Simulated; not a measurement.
## Worked example: the enthalpy of C3H7Cl + C2H7N → C3H9N + C2H5Cl

Species: C3H7Cl (2-chloropropane) `CC(C)Cl`, singlet; C2H7N (ethanamine) `CCN`, singlet; C3H9N (isopropylamine) `CC(C)N`, singlet; C2H5Cl (chloroethane) `CCCl`, singlet. The partners trade Cl for NH2; both sit on C, so the bond types are kept.

Shapes, held fixed at every level: PBE0-D4/def2-TZVP. Flexible molecules stand in one conformer, not always the lowest. Programs: an electronic-structure code. The zero-point and thermal terms to 298 K, harmonic and unscaled (PBE0-D4/def2-TZVP), stand in the table.

At r2SCAN-D4/def2-TZVPP; 1 Eh = 2625.50 kJ/mol:

| species | energy (Eh) | H(298 K) − E (kJ/mol) | tabulated ΔfH (kJ/mol) |
| --- | --- | --- | --- |
| C3H7Cl | -578.695556 | 265.0 | -144.9 |
| C2H7N | -135.142461 | 257.8 | -47.5 |
| C3H9N | -174.450425 | 334.6 | -83.7 |
| C2H5Cl | -539.387434 | 188.1 | -111.2 |

Q: Work out the reaction enthalpy at 298 K from the calculation and from the table of heats.

A: 
1. Electronic: (-174.450425) + (-539.387434) − [(-578.695556) + (-135.142461)] = 0.000158 Eh = +0.4 kJ/mol.
2. Zero-point and thermal: (334.6) + (188.1) − [(265.0) + (257.8)] = -0.1 kJ/mol.
3. Computed ΔH = +0.3 kJ/mol.
4. From the heats of formation (Active Thermochemical Tables, CRC Handbook of Chemistry and Physics): (-83.7) + (-111.2) − [(-144.9) + (-47.5)] = -2.5 kJ/mol.
5. Computed less tabulated: +2.8 kJ/mol. Tabulated heats carry uncertainties of their own.

Wall-clock times with 8 to 13 atoms in the input: r2SCAN-D4/def2-TZVPP single point (4 runs), 2 to 7 s each; PBE0-D4/def2-TZVP vibrational analysis (4 runs), 47 s to 3.4 min each. They ran on 2 to 4 threads of Arm Neoverse V1 or Arm Neoverse V2 (where recorded). Each time covers all that its run computed. Some hosts were shared with other jobs. The program was a development build.
